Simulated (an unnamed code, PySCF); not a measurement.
The pair A = CH4O (SMILES CO) (first 6 atoms), B = CH4O (SMILES CO); geometry from B3LYP-D3(BJ)/def2-TZVP.
(charge 0, multiplicity 1):
```xyz
12

C      0.67965     0.15443    -0.06062
O     -0.51370     0.21170     0.72399
H      1.01781    -0.87471    -0.20692
H      1.44327     0.69474     0.49463
H      0.53995     0.63631    -1.03192
H     -1.21289    -0.27054     0.27076
C      0.48912     0.17790     4.15912
O      0.38793    -0.85803     3.20127
H      1.08770     1.02339     3.79746
H      0.98302    -0.23517     5.03907
H     -0.49285     0.55860     4.46534
H     -0.03731    -0.49996     2.40551
```

Cores are frozen in the correlated methods.

Run with the unnamed code (Gaussian orbitals); PySCF for the dispersion terms.

The monomers are drawn apart, rigid, along the line of their centres of mass. Counterpoise-corrected interaction energies (kcal/mol):

```tsv
level	R = 4.141 Å	R = 4.896 Å
PBE/def2-TZVPPD	-3.0639	-1.4256
PBE-D3(BJ)/def2-TZVPPD	-3.5501	-1.6418
wB97M-V/def2-TZVPPD	-3.3494	-1.5739
CCSD(T)/aug-cc-pVDZ	-3.2940	-1.5521
```

Q: R is the distance of the centres of mass. Find the local exponent m of E ∝ R⁻ᵐ between the two points.

A: 
m = ln(E₁/E₂)/ln(R₂/R₁): PBE/def2-TZVPPD 4.6; PBE-D3(BJ)/def2-TZVPPD 4.6; wB97M-V/def2-TZVPPD 4.5; CCSD(T)/aug-cc-pVDZ 4.5. For scale, two fixed dipoles give m = 3, dipole and quadrupole 4, quadrupoles 5, and dispersion or dipole-induced dipole 6 at long range; at these distances several terms mix, and what is left of overlap and damping shifts m, so it need not match one of them.

The unnamed code is an electronic-structure program.
